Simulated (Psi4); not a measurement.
# CH2NSi (SMILES N#C[SiH2]): UM06-2X/cc-pVQZ-DK (sfX2C, density fitting, sweep point 3)

Aim: the vertical ionisation energy of CH2NSi at UM06-2X/cc-pVQZ-DK (sfX2C, density fitting, sweep point 3), from 2 runs. The job is set up through a Python script.

The calculation is run with Psi4 1.11.

**1. Starting point**

CH2NSi has 5 atoms, charge 0, and is taken as a doublet. SMILES: `N#C[SiH2]`. The shape is that of a PBE0-D4/def2-TZVP optimisation.

Bond lengths: N1–C2 1.155 Å, C2–Si3 1.830 Å, Si3–H4 1.480 Å, Si3–H5 1.480 Å. Angles: N1–C2–Si3 175.8°, C2–Si3–H4 109.4°, C2–Si3–H5 109.4°, H4–Si3–H5 114.2°.

**2. The energy at UM06-2X/cc-pVQZ-DK (sfX2C, density fitting, sweep point 3)**

The input, run.py:

```python
import psi4

psi4.set_memory(1600000000)
psi4.set_num_threads(1)
psi4.set_output_file('ch2nsi.out', False)

geom = psi4.geometry("""
0 2
N      1.96871668    -2.30395409     2.97121639
C      1.06939601    -1.18145677     1.33017822
Si    -0.17385480     0.50606866    -1.42088507
H     -2.75030740    -0.42140893    -1.99120442
H     -0.01965315     3.26166729    -0.96716183
units au
symmetry c1
""")

psi4.set_options({
    'reference': 'uks',
    'puream': True,
    'scf_type': 'df',
    'dft_radial_points': 99,
    'dft_spherical_points': 590,
    'maxiter': 150,
    'relativistic': 'x2c',
})

energy_value = psi4.energy("m06-2x/cc-pVQZ-DK")
print(f'total energy {energy_value:.8f} hartree = {energy_value * 27.211386:.5f} eV')
```

The run is started by

```
$ python run.py
```

ch2nsi.out:

```text
[...]
  Running in c1 symmetry.
[...]
  Nuclear repulsion =   75.458273848250684
[...]
  Multiplicity = 2
[...]
  Nalpha       = 15
  Nbeta        = 14
[...]
    Number of basis functions: 229
[...]
    WARNING: The X2C and Dirac Hamiltonians have substatially different eigenvalues!
             This is probably caused by the recontraction of the basis set.
[...]
   @DF-UKS iter   1:  -383.98148960739621   -6.47271e-01   2.42291e-03 ADIIS/DIIS
[...]
   @DF-UKS iter   9:  -384.14205845334061   -2.15577e-07   4.30460e-07 DIIS
[...]
   @S^2 Observed:                7.549055990E-01
[...]
    Orbital Energies [Eh]
    ---------------------
    Alpha Occupied:
       1A    -67.246363     2A    -14.774456     3A    -10.571332
       4A     -5.635420     5A     -3.925320     6A     -3.919557
       7A     -3.918001     8A     -1.023621     9A     -0.693739
      10A     -0.528903    11A     -0.465449    12A     -0.448401
      13A     -0.434747    14A     -0.413398    15A     -0.296101
    Alpha Virtual:
      16A      0.007939    17A      0.018334    18A      0.039406
      19A      0.066333    20A      0.086882    21A      0.098897
      22A      0.122715    23A      0.125556    24A      0.149488
      25A      0.212101    26A      0.218972    27A      0.249479
[...]
  @DF-UKS Final Energy:  -384.14205845334061
   => Energetics <=
    Nuclear Repulsion Energy =             75.4582738482506841
    One-Electron Energy =                -677.7451365468202766
    Two-Electron Energy =                 234.3390277075664017
    DFT Exchange-Correlation Energy =     -16.1942234623373622
    Empirical Dispersion Energy =           0.0000000000000000
    VV10 Nonlocal Energy =                  0.0000000000000000
    Total Energy =                       -384.1420584533406100
[...]
 Multipole Moments:
 ------------------------------------------------------------------------------------
     Multipole            Electronic (a.u.)      Nuclear  (a.u.)        Total (a.u.)
 ------------------------------------------------------------------------------------
 L = 1.  Multiply by 2.5417464519 to convert [e a0] to [Debye]
 Dipole X            :          1.4257814           -1.9652287           -0.5394473
 Dipole Y            :         -1.2369260            1.9449222            0.7079962
 Dipole Z            :          0.6469946           -1.7540713           -1.1070767
 Magnitude           :                                                    1.4205213
[...]
```

The script printed:

```text
total energy -384.14205845 hartree = -10453.03783 eV
```

It took 2 min on 1 thread of AMD EPYC 7R43 (Zen 3), shared host; peak memory 1.3 GiB.

**3. The singlet cation**

The input, run.py:

```python
import psi4

psi4.set_memory(1600000000)
psi4.set_num_threads(1)
psi4.set_output_file('run.log', False)

m = psi4.geometry("""
1 1
N      1.96871668    -2.30395409     2.97121639
C      1.06939601    -1.18145677     1.33017822
Si    -0.17385480     0.50606866    -1.42088507
H     -2.75030740    -0.42140893    -1.99120442
H     -0.01965315     3.26166729    -0.96716183
units au
symmetry c1
""")

psi4.set_options({
    'basis': 'cc-pVQZ-DK',
    'reference': 'rks',
    'puream': True,
    'scf_type': 'df',
    'dft_radial_points': 99,
    'dft_spherical_points': 590,
    'relativistic': 'x2c',
})

E = psi4.energy('m06-2x', molecule=m)
print(f'm06-2x energy: {E:.10f} Eh')
for k, v in sorted(psi4.core.scalar_variables().items()):
    print(f'{k:45s} {v:18.10f}')
```

The run is started by

```
$ python run.py
```

run.log:

```text
[...]
  Running in c1 symmetry.
[...]
  Nuclear repulsion =   75.458273848250684
[...]
  Multiplicity = 1
[...]
  Nalpha       = 14
  Nbeta        = 14
[...]
    Number of basis functions: 229
[...]
    WARNING: The X2C and Dirac Hamiltonians have substatially different eigenvalues!
             This is probably caused by the recontraction of the basis set.
[...]
   @DF-RKS iter   1:  -383.66971335173258   -3.35494e-01   2.13384e-03 ADIIS/DIIS
[...]
   @DF-RKS iter   8:  -383.79165117075996   -6.84475e-07   6.45643e-07 DIIS
[...]
    Orbital Energies [Eh]
    ---------------------
    Doubly Occupied:
       1A    -67.566855     2A    -15.015067     3A    -10.798369
       4A     -5.951022     5A     -4.238957     6A     -4.233251
       7A     -4.231715     8A     -1.248494     9A     -0.941003
      10A     -0.772040    11A     -0.712562    12A     -0.663607
      13A     -0.647344    14A     -0.637156
[...]
  @DF-RKS Final Energy:  -383.79165117075996
   => Energetics <=
    Nuclear Repulsion Energy =             75.4582738482506841
    One-Electron Energy =                -670.0627022973104658
    Two-Electron Energy =                 226.8563498907639939
    DFT Exchange-Correlation Energy =     -16.0435726124641000
    Empirical Dispersion Energy =           0.0000000000000000
    VV10 Nonlocal Energy =                  0.0000000000000000
    Total Energy =                       -383.7916511707599057
[...]
 Multipole Moments:
 ------------------------------------------------------------------------------------
     Multipole            Electronic (a.u.)      Nuclear  (a.u.)        Total (a.u.)
 ------------------------------------------------------------------------------------
 L = 1.  Multiply by 2.5417464519 to convert [e a0] to [Debye]
 Dipole X            :          1.1603474           -1.9652287           -0.8048812
 Dipole Y            :         -0.7199052            1.9449222            1.2250171
 Dipole Z            :         -0.5041032           -1.7540713           -2.2581745
 Magnitude           :                                                    2.6921836
[...]
```

The script printed:

```text
m06-2x energy: -383.7916511708 Eh
CURRENT ENERGY                                   -383.7916511708
CURRENT REFERENCE ENERGY                         -383.7916511708
DD SOLVATION ENERGY                                 0.0000000000
DFT FUNCTIONAL TOTAL ENERGY                      -383.7916511708
DFT TOTAL ENERGY                                 -383.7916511708
DFT VV10 ENERGY                                     0.0000000000
DFT XC ENERGY                                     -16.0435726125
GRID ELECTRONS ALPHA                               13.9999999893
GRID ELECTRONS BETA                                13.9999999893
GRID ELECTRONS TOTAL                               27.9999999787
NUCLEAR REPULSION ENERGY                           75.4582738483
ONE-ELECTRON ENERGY                              -670.0627022973
PCM POLARIZATION ENERGY                             0.0000000000
PE ENERGY                                           0.0000000000
SCF ITERATION ENERGY                             -383.7916511708
SCF ITERATIONS                                      8.0000000000
SCF TOTAL ENERGY                                 -383.7916511708
TWO-ELECTRON ENERGY                               226.8563498908
XC GRID RADIAL POINTS                              99.0000000000
XC GRID SPHERICAL POINTS                          590.0000000000
XC GRID TOTAL POINTS                           281083.0000000000
```

Run time: 65 s. Hardware: 1 thread of AMD EPYC 7R43 (Zen 3), shared host; peak memory 1.3 GiB.

**4. Results**

At UM06-2X/cc-pVQZ-DK (sfX2C, density fitting, sweep point 3):

| quantity | value |
| --- | --- |
| doublet CH2NSi: total energy | -384.14206 Eh |
| doublet CH2NSi: dipole moment | 3.61 D |
| doublet CH2NSi: HOMO energy (highest over α and β) | -8.06 eV |
| doublet CH2NSi: LUMO energy (lowest over α and β) | -3.37 eV |
| doublet CH2NSi: ⟨S²⟩ | 0.755 |
| singlet cation: total energy | -383.79165 Eh |
| singlet cation: HOMO energy | -17.34 eV |
| singlet cation: LUMO energy | -10.83 eV |
| singlet cation: HOMO–LUMO gap | 6.51 eV |
| vertical ionisation energy (to the singlet cation) | 9.535 eV |

Removing an electron at fixed nuclei costs 9.54 eV (220 kcal/mol). Only the singlet of the ionised species was computed; a triplet could lie lower.
